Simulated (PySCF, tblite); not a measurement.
# C2H5NO2S: diradical character, part 3 of 4

tblite 0.8.0 and PySCF 2.14.0. Atoms count from 0.

## Step 10: Diradical character: LC-wPBE/6-31G, geometry of multiplicity 3

The job: settings as JSON, then the geometry in Å.

```
{"job": {"kind": "bs", "xc": "LC-wPBE", "basis": "6-31G", "rks": true, "grid": 1, "x2c": false}, "charge": 0, "high_spin_multiplicity": 3}
C      1.014509    -0.246800    -0.558912
N      2.293948    -0.184578    -0.169795
S     -0.322424     0.203182     0.508345
C     -1.759959    -0.075933    -0.493062
O     -0.349386    -0.745824     1.624303
O     -0.222216     1.638454     0.784896
H      2.789870     0.704145    -0.161433
H      2.693332    -0.917938     0.412069
H     -1.799786    -1.136624    -0.769482
H     -2.612999     0.191558     0.145270
H     -1.714040     0.575601    -1.374125
```

Method: LC-wPBE/6-31G high-spin, broken-symmetry and restricted single points, gas phase.

Standard output:

```text
high-spin state, multiplicity 3
final grid: 44520 points
cycle   1  E = -681.4515335093  dE =  1.979e+00  |g| = 8.364e-01  |ddm| = 2.625e+00
cycle   2  E = -681.3013211008  dE =  1.502e-01  |g| = 1.112e+00  |ddm| = 2.435e+00
cycle   3  E = -681.7930300943  dE = -4.917e-01  |g| = 7.732e-02  |ddm| = 1.356e+00
cycle   4  E = -681.7975061904  dE = -4.476e-03  |g| = 3.058e-02  |ddm| = 1.724e-01
cycle   5  E = -681.7987590416  dE = -1.253e-03  |g| = 1.214e-02  |ddm| = 7.102e-02
cycle   6  E = -681.7990966993  dE = -3.377e-04  |g| = 6.417e-03  |ddm| = 4.748e-02
cycle   7  E = -681.7991896567  dE = -9.296e-05  |g| = 3.483e-03  |ddm| = 2.350e-02
cycle   8  E = -681.7992178908  dE = -2.823e-05  |g| = 1.176e-03  |ddm| = 1.655e-02
cycle   9  E = -681.7992209378  dE = -3.047e-06  |g| = 7.629e-04  |ddm| = 5.540e-03
cycle  10  E = -681.7992214059  dE = -4.681e-07  |g| = 3.481e-04  |ddm| = 1.870e-03
cycle  11  E = -681.7992215022  dE = -9.631e-08  |g| = 1.041e-04  |ddm| = 9.302e-04
cycle  12  E = -681.7992215084  dE = -6.227e-09  |g| = 5.538e-05  |ddm| = 2.291e-04
converged SCF energy = -681.7992215084

broken-symmetry state, M_S = 0, start: spins of the second site flipped
final grid: 44520 points
cycle   1  E = -681.7802986353  dE = -1.815e-03  |g| = 1.281e-02  |ddm| = 1.209e-01
cycle   2  E = -681.7806019089  dE = -3.033e-04  |g| = 6.250e-03  |ddm| = 4.561e-02
cycle   3  E = -681.7807002992  dE = -9.839e-05  |g| = 3.823e-03  |ddm| = 3.269e-02
cycle   4  E = -681.7807180477  dE = -1.775e-05  |g| = 1.288e-03  |ddm| = 1.133e-02
cycle   5  E = -681.7807221757  dE = -4.128e-06  |g| = 7.635e-04  |ddm| = 6.516e-03
cycle   6  E = -681.7807228596  dE = -6.839e-07  |g| = 1.960e-04  |ddm| = 2.367e-03
cycle   7  E = -681.7807229308  dE = -7.121e-08  |g| = 1.263e-04  |ddm| = 5.604e-04
cycle   8  E = -681.7807229699  dE = -3.912e-08  |g| = 5.266e-05  |ddm| = 4.821e-04
cycle   9  E = -681.7807229745  dE = -4.527e-09  |g| = 4.991e-05  |ddm| = 2.268e-04
converged SCF energy = -681.7807229745

<S^2> high spin = 2.0061, broken symmetry = 1.0062
E(HS) - E(BS) = -4059.96 cm-1
J_noodleman = 4059.96 cm-1
J_unprojected = 2029.98 cm-1
J_yamaguchi = 4060.64 cm-1

restricted closed-shell singlet
final grid: 44520 points
cycle   1  E = -681.7267312156  dE = -1.274e-02  |g| = 1.115e-01  |ddm| = 3.859e-01
cycle   2  E = -681.7268232993  dE = -9.208e-05  |g| = 1.420e-01  |ddm| = 2.206e-01
cycle   3  E = -681.7312757324  dE = -4.452e-03  |g| = 1.471e-02  |ddm| = 1.263e-01
cycle   4  E = -681.7314503994  dE = -1.747e-04  |g| = 1.174e-02  |ddm| = 5.582e-02
cycle   5  E = -681.7315177530  dE = -6.735e-05  |g| = 2.613e-03  |ddm| = 3.905e-02
cycle   6  E = -681.7315228787  dE = -5.126e-06  |g| = 1.498e-03  |ddm| = 8.439e-03
cycle   7  E = -681.7315244185  dE = -1.540e-06  |g| = 4.390e-04  |ddm| = 5.180e-03
cycle   8  E = -681.7315245962  dE = -1.777e-07  |g| = 3.881e-04  |ddm| = 1.307e-03
cycle   9  E = -681.7315247304  dE = -1.343e-07  |g| = 1.786e-04  |ddm| = 9.792e-04
cycle  10  E = -681.7315247636  dE = -3.315e-08  |g| = 1.742e-04  |ddm| = 8.999e-04
cycle  11  E = -681.7315249023  dE = -1.387e-07  |g| = 1.686e-04  |ddm| = 1.176e-03
cycle  12  E = -681.7315252376  dE = -3.353e-07  |g| = 1.654e-04  |ddm| = 1.836e-03
cycle  13  E = -681.7315257813  dE = -5.437e-07  |g| = 1.570e-04  |ddm| = 4.974e-03
cycle  14  E = -681.7315273538  dE = -1.573e-06  |g| = 1.290e-04  |ddm| = 1.701e-02
cycle  15  E = -681.7315291415  dE = -1.788e-06  |g| = 1.058e-04  |ddm| = 2.740e-02
cycle  16  E = -681.7315297891  dE = -6.476e-07  |g| = 7.219e-05  |ddm| = 1.762e-02
cycle  17  E = -681.7315299601  dE = -1.710e-07  |g| = 3.138e-05  |ddm| = 5.342e-03
cycle  18  E = -681.7315299599  dE =  1.772e-10  |g| = 1.657e-05  |ddm| = 7.832e-03
converged SCF energy = -681.7315299599
```

Wall time 27 s (1 thread of Arm Neoverse N1, shared host); peak memory 0.5 GiB.

Key values:

```
                                                                           quantity          value
                                                                      J (Yamaguchi)      4061 cm⁻¹
                                                      low less high spin, projected  23.3 kcal/mol
closed shell less high spin (no spin gap: the broken-symmetry state lies far lower)  42.5 kcal/mol
```

## Step 11: Diradical character: CASSCF and SC-NEVPT2/STO-3G (2,2) in n-hexane, geometry of multiplicity 3

Settings changed since step 10:

```diff
@@ -1,2 +1,2 @@
-{"job": {"kind": "bs", "xc": "LC-wPBE", "basis": "6-31G", "rks": true, "grid": 1, "x2c": false}, "charge": 0, "high_spin_multiplicity": 3}
+{"job": {"kind": "cas", "basis": "STO-3G", "active": "natural", "max": 6, "thr": 0.006, "orbitals": "low", "solvent": "n-hexane", "x2c": false}, "charge": 0, "high_spin_multiplicity": 3}
 C      1.014509    -0.246800    -0.558912
```

With the program's defaults for keys left out, this is: CASSCF and SC-NEVPT2/STO-3G spin states, IEF-PCM n-hexane.

Standard output:

```text
start orbitals: natural orbitals of the high-spin HF determinant (converged)
active space: 2 electrons in 2 orbitals, 27 closed; orbitals optimised for multiplicities 1
macro   0  E = -671.7536140252  dE =  0.000e+00  |g| = 1.052e-01
macro   1  E = -671.7559260389  dE = -2.312e-03  |g| = 2.837e-02
macro   2  E = -671.7561708678  dE = -2.448e-04  |g| = 9.764e-03
macro   3  E = -671.7562055812  dE = -3.471e-05  |g| = 5.226e-03
macro   4  E = -671.7562237972  dE = -1.822e-05  |g| = 2.625e-03
macro   5  E = -671.7562269390  dE = -3.142e-06  |g| = 1.566e-03
macro   6  E = -671.7562281731  dE = -1.234e-06  |g| = 6.223e-04
macro   7  E = -671.7562283187  dE = -1.456e-07  |g| = 3.333e-04
macro   8  E = -671.7562283839  dE = -6.516e-08  |g| = 2.598e-04
CASSCF converged, mean energy = -671.7562283839
2S+1 = 3  root 0  E(CAS) = -671.82490111  E(NEVPT2) = -672.05762239  occupations 1.000 1.000
2S+1 = 1  root 0  E(CAS) = -671.75622838  E(NEVPT2) = -671.98335530  occupations 1.518 0.482
2S+1 = 1  root 1  E(CAS) = -671.72732352  E(NEVPT2) = -671.97809685  occupations 1.009 0.991
2S+1 = 1  root 2  E(CAS) = -671.64218148  E(NEVPT2) = -671.91594460  occupations 1.518 0.482
D(spin-spin) = 0.7406 cm-1, E/D = 0.179
D(spin-orbit) = 0.0208 cm-1, D(total) = 0.7601 cm-1, E/D = 0.175
```

Wall time 2.3 s (1 thread of Arm Neoverse N1, shared host); peak memory 0.5 GiB.

The solvent's field is frozen at that of the high-spin determinant; only differences between these total energies have meaning.

J and the spin gap of this run are not to be taken as properties: the orbitals were optimised for multiplicity 1 alone, so the other state lies too high; the basis is very small.

## Step 12: Diradical character: CASSCF and SC-NEVPT2/def2-SVP (2,2), geometry of multiplicity 1

The job: settings as JSON, then the geometry in Å.

```
{"job": {"kind": "cas", "basis": "def2-SVP", "active": "magnetic"}, "charge": 0, "high_spin_multiplicity": 3}
C      1.112826     0.505634    -0.675907
N      2.066089    -0.175239    -0.125562
S     -0.267363     0.389761     0.525611
C     -1.625412    -0.144427    -0.483919
O      0.026475    -0.678341     1.503296
O     -0.531067     1.749183     0.989660
H      2.982808    -0.225625    -0.566253
H      1.919494    -0.692712     0.763227
H     -1.402214    -1.136466    -0.896438
H     -2.493698    -0.188033     0.187775
H     -1.777090     0.601508    -1.273415
```

With the program's defaults for keys left out, this is: CASSCF and SC-NEVPT2/def2-SVP spin states, gas phase.

Standard output:

```text
start orbitals: natural orbitals of the high-spin HF determinant (converged)
active space: 2 electrons in 2 orbitals, 27 closed; orbitals optimised for multiplicities 3 1
macro   0  E = -679.7964089686  dE =  0.000e+00  |g| = 2.562e-01
macro   1  E = -679.8019839099  dE = -5.575e-03  |g| = 1.098e-01
macro   2  E = -679.8028988495  dE = -9.149e-04  |g| = 2.776e-02
macro   3  E = -679.8029616458  dE = -6.280e-05  |g| = 7.776e-03
macro   4  E = -679.8029703734  dE = -8.728e-06  |g| = 3.881e-03
macro   5  E = -679.8029719108  dE = -1.537e-06  |g| = 1.647e-03
macro   6  E = -679.8029722738  dE = -3.630e-07  |g| = 6.337e-04
macro   7  E = -679.8029723463  dE = -7.254e-08  |g| = 2.914e-04
CASSCF converged, mean energy = -679.8029723463
2S+1 = 3  root 0  E(CAS) = -679.76286544  E(NEVPT2) = -680.68574877  occupations 1.000 1.000
2S+1 = 1  root 0  E(CAS) = -679.84307925  E(NEVPT2) = -680.78092654  occupations 1.966 0.034
2S+1 = 1  root 1  E(CAS) = -679.66332189  E(NEVPT2) = -680.62513715  occupations 1.031 0.969
2S+1 = 1  root 2  E(CAS) = -679.45556895  E(NEVPT2) = -680.43003158  occupations 1.967 0.033
D(spin-spin) = 0.5572 cm-1, E/D = 0.238
D(spin-orbit) = -0.0035 cm-1, D(total) = 0.5538 cm-1, E/D = 0.239
```

It took 7.9 s on 1 thread of Arm Neoverse N1, shared host; peak memory 0.5 GiB.

From this job:

```
                   quantity           value
low less high spin (NEVPT2)  -59.7 kcal/mol
         diradical index y0            0.03
               zero-field D      0.554 cm⁻¹
```

## Step 13: Diradical character: CASSCF and SC-NEVPT2/def2-SVP (2,2), geometry of multiplicity 1

Settings changed since step 12:

```diff
@@ -1,2 +1,2 @@
-{"job": {"kind": "cas", "basis": "def2-SVP", "active": "magnetic"}, "charge": 0, "high_spin_multiplicity": 3}
+{"job": {"kind": "cas", "basis": "def2-SVP", "active": "natural", "max": 6, "thr": 0.006, "orbitals": "high"}, "charge": 0, "high_spin_multiplicity": 3}
 C      1.112826     0.505634    -0.675907
```

Method: CASSCF and SC-NEVPT2/def2-SVP spin states, gas phase.

Standard output:

```text
start orbitals: natural orbitals of the high-spin HF determinant (converged)
active space: 2 electrons in 2 orbitals, 27 closed; orbitals optimised for multiplicities 3
macro   0  E = -679.7670533277  dE =  0.000e+00  |g| = 2.177e-02
macro   1  E = -679.7671855699  dE = -1.322e-04  |g| = 1.076e-02
macro   2  E = -679.7672198387  dE = -3.427e-05  |g| = 4.268e-03
macro   3  E = -679.7672244449  dE = -4.606e-06  |g| = 2.552e-03
macro   4  E = -679.7672259713  dE = -1.526e-06  |g| = 1.097e-03
macro   5  E = -679.7672261651  dE = -1.937e-07  |g| = 6.252e-04
macro   6  E = -679.7672262180  dE = -5.290e-08  |g| = 1.921e-04
CASSCF converged, mean energy = -679.7672262180
2S+1 = 3  root 0  E(CAS) = -679.76722622  E(NEVPT2) = -680.68586839  occupations 1.000 1.000
2S+1 = 1  root 0  E(CAS) = -679.82616634  E(NEVPT2) = -680.78047907  occupations 1.965 0.035
2S+1 = 1  root 1  E(CAS) = -679.67195612  E(NEVPT2) = -680.62373945  occupations 1.033 0.967
2S+1 = 1  root 2  E(CAS) = -679.46370048  E(NEVPT2) = -680.43043752  occupations 1.965 0.035
D(spin-spin) = 0.5923 cm-1, E/D = 0.219
D(spin-orbit) = -0.0036 cm-1, D(total) = 0.5890 cm-1, E/D = 0.220
```

Run time: 4.2 s. Hardware: 1 thread of Arm Neoverse N1, shared host; peak memory 0.5 GiB.

J and the spin gap of this run are not to be taken as properties: the orbitals were optimised for multiplicity 3 alone, so the other state lies too high.

## Step 14: Diradical character: HF/def2-SVP, geometry of multiplicity 1

Settings changed since step 13:

```diff
@@ -1,2 +1,2 @@
-{"job": {"kind": "cas", "basis": "def2-SVP", "active": "natural", "max": 6, "thr": 0.006, "orbitals": "high"}, "charge": 0, "high_spin_multiplicity": 3}
+{"job": {"kind": "bs", "xc": "HF", "basis": "def2-SVP", "rks": true, "grid": 1}, "charge": 0, "high_spin_multiplicity": 3}
 C      1.112826     0.505634    -0.675907
```

Method: HF/def2-SVP high-spin, broken-symmetry and restricted single points, gas phase.

Standard output:

```text
high-spin state, multiplicity 3
final grid: 94432 points
cycle   1  E = -679.4942168367  dE =  1.808e+00  |g| = 7.164e-01  |ddm| = 2.745e+00
cycle   2  E = -679.6309526712  dE = -1.367e-01  |g| = 5.534e-01  |ddm| = 1.197e+00
cycle   3  E = -679.7580231547  dE = -1.271e-01  |g| = 8.314e-02  |ddm| = 5.115e-01
cycle   4  E = -679.7683058173  dE = -1.028e-02  |g| = 3.437e-02  |ddm| = 2.089e-01
cycle   5  E = -679.7712336485  dE = -2.928e-03  |g| = 2.055e-02  |ddm| = 1.102e-01
cycle   6  E = -679.7724174843  dE = -1.184e-03  |g| = 1.152e-02  |ddm| = 7.578e-02
cycle   7  E = -679.7728440101  dE = -4.265e-04  |g| = 6.559e-03  |ddm| = 4.756e-02
cycle   8  E = -679.7729746977  dE = -1.307e-04  |g| = 3.472e-03  |ddm| = 2.919e-02
cycle   9  E = -679.7730035627  dE = -2.887e-05  |g| = 1.452e-03  |ddm| = 1.546e-02
cycle  10  E = -679.7730075759  dE = -4.013e-06  |g| = 6.977e-04  |ddm| = 4.991e-03
cycle  11  E = -679.7730086148  dE = -1.039e-06  |g| = 2.878e-04  |ddm| = 2.840e-03
cycle  12  E = -679.7730087831  dE = -1.683e-07  |g| = 1.109e-04  |ddm| = 1.091e-03
cycle  13  E = -679.7730088001  dE = -1.704e-08  |g| = 5.918e-05  |ddm| = 3.102e-04
cycle  14  E = -679.7730088047  dE = -4.551e-09  |g| = 2.327e-05  |ddm| = 1.486e-04
converged SCF energy = -679.7730088047

broken-symmetry state, M_S = 0, start: spins of the second site flipped
final grid: 44520 points
cycle   1  E = -679.7846231852  dE = -5.558e-02  |g| = 9.392e-02  |ddm| = 4.439e-01
cycle   2  E = -679.8065152473  dE = -2.189e-02  |g| = 6.252e-02  |ddm| = 2.382e-01
cycle   3  E = -679.8222709828  dE = -1.576e-02  |g| = 4.567e-02  |ddm| = 2.386e-01
cycle   4  E = -679.8301548978  dE = -7.884e-03  |g| = 3.060e-02  |ddm| = 1.825e-01
cycle   5  E = -679.8364579536  dE = -6.303e-03  |g| = 1.555e-02  |ddm| = 2.592e-01
cycle   6  E = -679.8381143814  dE = -1.656e-03  |g| = 1.068e-02  |ddm| = 1.307e-01
cycle   7  E = -679.8386871949  dE = -5.728e-04  |g| = 7.815e-03  |ddm| = 6.332e-02
cycle   8  E = -679.8391274575  dE = -4.403e-04  |g| = 5.416e-03  |ddm| = 6.602e-02
cycle   9  E = -679.8394571527  dE = -3.297e-04  |g| = 3.213e-03  |ddm| = 7.891e-02
cycle  10  E = -679.8395674150  dE = -1.103e-04  |g| = 1.751e-03  |ddm| = 5.196e-02
cycle  11  E = -679.8395961492  dE = -2.873e-05  |g| = 7.011e-04  |ddm| = 3.363e-02
cycle  12  E = -679.8395985754  dE = -2.426e-06  |g| = 3.727e-04  |ddm| = 8.037e-03
cycle  13  E = -679.8395988591  dE = -2.837e-07  |g| = 2.638e-04  |ddm| = 1.342e-03
cycle  14  E = -679.8395991043  dE = -2.452e-07  |g| = 1.586e-04  |ddm| = 3.404e-03
cycle  15  E = -679.8395991653  dE = -6.097e-08  |g| = 1.112e-04  |ddm| = 1.042e-03
cycle  16  E = -679.8395992347  dE = -6.944e-08  |g| = 7.446e-05  |ddm| = 6.398e-04
cycle  17  E = -679.8395992847  dE = -4.997e-08  |g| = 4.382e-05  |ddm| = 8.092e-04
cycle  18  E = -679.8395993015  dE = -1.684e-08  |g| = 2.373e-05  |ddm| = 4.697e-04
cycle  19  E = -679.8395993060  dE = -4.479e-09  |g| = 1.452e-05  |ddm| = 2.305e-04
converged SCF energy = -679.8395993060

<S^2> high spin = 2.0147, broken symmetry = 0.0000
E(HS) - E(BS) = 14614.93 cm-1
J_noodleman = -14614.93 cm-1
J_unprojected = -7307.46 cm-1
J_yamaguchi = -7254.29 cm-1

restricted closed-shell singlet
final grid: 44520 points
cycle   1  E = -679.8361890115  dE = -1.688e-02  |g| = 1.102e-01  |ddm| = 5.115e-01
cycle   2  E = -679.8384204087  dE = -2.231e-03  |g| = 7.121e-02  |ddm| = 1.466e-01
cycle   3  E = -679.8394990027  dE = -1.079e-03  |g| = 9.822e-03  |ddm| = 6.379e-02
cycle   4  E = -679.8395805441  dE = -8.154e-05  |g| = 5.233e-03  |ddm| = 2.944e-02
cycle   5  E = -679.8395957083  dE = -1.516e-05  |g| = 1.863e-03  |ddm| = 1.087e-02
cycle   6  E = -679.8395986187  dE = -2.910e-06  |g| = 7.332e-04  |ddm| = 5.007e-03
cycle   7  E = -679.8395991460  dE = -5.273e-07  |g| = 2.990e-04  |ddm| = 2.208e-03
cycle   8  E = -679.8395992700  dE = -1.239e-07  |g| = 1.426e-04  |ddm| = 1.084e-03
cycle   9  E = -679.8395993036  dE = -3.361e-08  |g| = 6.153e-05  |ddm| = 6.422e-04
cycle  10  E = -679.8395993083  dE = -4.734e-09  |g| = 2.966e-05  |ddm| = 2.347e-04
converged SCF energy = -679.8395993083
```

Wall time 5.8 s (1 thread of Arm Neoverse N1, shared host); peak memory 0.5 GiB.

The broken-symmetry state collapsed to a closed shell, so its J has no meaning.

Key values:

```
                   quantity           value
closed shell less high spin  -41.8 kcal/mol
```

(Part 3 of 4 ends here.)
